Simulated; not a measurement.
Born–Oppenheimer molecular dynamics of BH₃N (5 atoms, charge 0, multiplicity 2). It starts at the highest image of a converged band. Of that band: Neighbouring images differ by up to 1.4 eV, so the band resolves the path poorly. A vibrational analysis at the climbing image gives one clearly imaginary mode, 1470i cm⁻¹: a first-order saddle point.

The calculation used UKS PBE-D4/def2-SVP.

```
ensemble                      : NVE (velocity Verlet)
time step                     : 0.5 fs
steps asked                   : 200
starting velocities drawn for : 300 K
seed                          : 11470
```

Frames 1 fs apart, positions in Å, forces in eV/Å.

Velocities at 55.0 fs (Å/ps):

```
B 1.37 -3.27 0.52
N -3.51 6.26 -2.75
H 25.21 -48.13 37.01
H 6.76 -11.00 0.01
H 2.10 7.24 -4.43
```

```xyz
5
Properties=species:S:1:pos:R:3:forces:R:3 time_fs=55.0 energy_less_start_eV=-0.171 T=744
B 0.590 -0.127 1.559 -0.18 -0.05 -0.55
N -0.076 0.070 -0.307 -1.91 1.83 0.90
H 0.040 -0.547 -1.108 0.68 -0.38 -0.63
H -1.131 0.239 -0.311 1.04 -0.47 0.45
H 0.212 1.061 -0.516 0.37 -0.93 -0.16
5
Properties=species:S:1:pos:R:3:forces:R:3 time_fs=56.0 energy_less_start_eV=-0.211 T=844
B 0.591 -0.131 1.559 -0.21 -0.01 -0.56
N -0.080 0.077 -0.310 -1.21 1.26 0.71
H 0.068 -0.596 -1.074 0.55 0.10 -0.27
H -1.120 0.226 -0.309 0.51 -0.37 0.37
H 0.216 1.064 -0.521 0.36 -0.98 -0.25
5
Properties=species:S:1:pos:R:3:forces:R:3 time_fs=57.0 energy_less_start_eV=-0.231 T=896
B 0.592 -0.134 1.559 -0.23 0.02 -0.56
N -0.085 0.084 -0.312 -0.15 0.18 0.37
H 0.102 -0.645 -1.042 0.31 0.77 0.25
H -1.104 0.209 -0.304 -0.33 -0.23 0.29
H 0.223 1.057 -0.529 0.39 -0.74 -0.34
5
Properties=species:S:1:pos:R:3:forces:R:3 time_fs=58.0 energy_less_start_eV=-0.216 T=858
B 0.593 -0.137 1.558 -0.24 0.05 -0.55
N -0.090 0.092 -0.313 0.92 -0.99 0.15
H 0.138 -0.686 -1.008 0.03 1.35 0.63
H -1.092 0.191 -0.295 -1.15 -0.10 0.21
H 0.234 1.044 -0.540 0.44 -0.32 -0.44
5
Properties=species:S:1:pos:R:3:forces:R:3 time_fs=59.0 energy_less_start_eV=-0.198 T=813
B 0.594 -0.141 1.557 -0.24 0.08 -0.51
N -0.095 0.099 -0.315 1.48 -1.88 0.14
H 0.175 -0.714 -0.968 -0.23 1.67 0.77
H -1.090 0.171 -0.285 -1.47 -0.01 0.12
H 0.249 1.027 -0.555 0.45 0.14 -0.52
5
Properties=species:S:1:pos:R:3:forces:R:3 time_fs=60.0 energy_less_start_eV=-0.213 T=851
B 0.594 -0.144 1.555 -0.23 0.09 -0.47
N -0.098 0.105 -0.317 1.29 -2.17 0.34
H 0.210 -0.727 -0.920 -0.39 1.62 0.66
H -1.101 0.151 -0.273 -1.04 0.05 0.01
H 0.269 1.012 -0.576 0.36 0.42 -0.53
5
Properties=species:S:1:pos:R:3:forces:R:3 time_fs=61.0 energy_less_start_eV=-0.243 T=927
B 0.594 -0.147 1.553 -0.17 0.09 -0.46
N -0.101 0.110 -0.318 0.38 -1.74 0.79
H 0.241 -0.724 -0.867 -0.32 1.16 0.32
H -1.122 0.131 -0.262 -0.10 0.11 -0.19
H 0.292 1.000 -0.601 0.20 0.38 -0.46
5
Properties=species:S:1:pos:R:3:forces:R:3 time_fs=62.0 energy_less_start_eV=-0.248 T=936
B 0.595 -0.150 1.551 -0.16 0.05 -0.46
N -0.103 0.113 -0.318 -0.34 -0.34 1.29
H 0.269 -0.711 -0.810 -0.14 0.20 -0.16
H -1.145 0.113 -0.252 0.78 0.08 -0.36
H 0.316 0.992 -0.630 -0.14 0.02 -0.30
5
Properties=species:S:1:pos:R:3:forces:R:3 time_fs=63.0 energy_less_start_eV=-0.204 T=824
B 0.595 -0.153 1.548 -0.16 0.08 -0.46
N -0.105 0.116 -0.318 -0.78 0.80 1.63
H 0.295 -0.696 -0.755 0.15 -0.77 -0.63
H -1.159 0.095 -0.245 1.30 0.18 -0.49
H 0.340 0.984 -0.663 -0.53 -0.29 -0.05
5
Properties=species:S:1:pos:R:3:forces:R:3 time_fs=64.0 energy_less_start_eV=-0.158 T=707
B 0.594 -0.156 1.544 -0.16 0.12 -0.44
N -0.108 0.120 -0.317 -0.66 1.42 1.65
H 0.323 -0.688 -0.706 0.30 -1.30 -0.80
H -1.162 0.079 -0.244 1.35 0.24 -0.56
H 0.358 0.973 -0.696 -0.83 -0.47 0.15
5
Properties=species:S:1:pos:R:3:forces:R:3 time_fs=65.0 energy_less_start_eV=-0.151 T=690
B 0.594 -0.158 1.541 -0.17 0.15 -0.43
N -0.112 0.124 -0.315 0.17 1.14 1.35
H 0.354 -0.692 -0.665 0.08 -1.08 -0.61
H -1.153 0.065 -0.247 0.91 0.26 -0.57
H 0.368 0.958 -0.728 -0.98 -0.46 0.26
5
Properties=species:S:1:pos:R:3:forces:R:3 time_fs=66.0 energy_less_start_eV=-0.157 T=701
B 0.594 -0.161 1.537 -0.18 0.18 -0.41
N -0.115 0.130 -0.311 1.51 0.22 0.99
H 0.385 -0.706 -0.629 -0.42 -0.35 -0.27
H -1.134 0.054 -0.256 0.06 0.21 -0.54
H 0.369 0.938 -0.757 -0.97 -0.27 0.24
```

Of the whole run (100 fs, mean temperature of the second half 751 K): The conserved energy stayed within 0.29 meV per atom of its start (net change -0.11 meV per atom), so the integration is sound. The system heated up, since it started high on the potential surface and ran downhill. A run of 0.1 ps of so small a system gives no equilibrium averages.

Time of the run: 3 min on 1 thread of Intel(R) Xeon(R) 6975P-C (Granite Rapids), on a shared host, peak memory 0.11 GiB.
